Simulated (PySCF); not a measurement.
HO, charge -1. Atoms are numbered in the order given.

```xyz
2

O      0.0000     0.0000    -0.1071
H      0.0000     0.0000     0.8564
```
Charge -1, spin multiplicity 1.

Geometry optimised at PBE0-D3(BJ)/def2-TZVPD.

Level of theory: B3LYP/def2-TZVPD run with PySCF.

Mulliken values depend strongly on the basis, most of all with diffuse functions as here. Atomic charges (e):

```
atom  Mulliken    IAO  meta-Löwdin
----  --------  -----  -----------
O1       -1.14  -1.27          ___
H2        0.14   0.27          ___
```

Problem. Fill in the missing entries. (The exact figures need the calculation; the answer reports its results.)

Solution. 
- O1, meta-Löwdin: -1.21
- H2, meta-Löwdin: 0.21
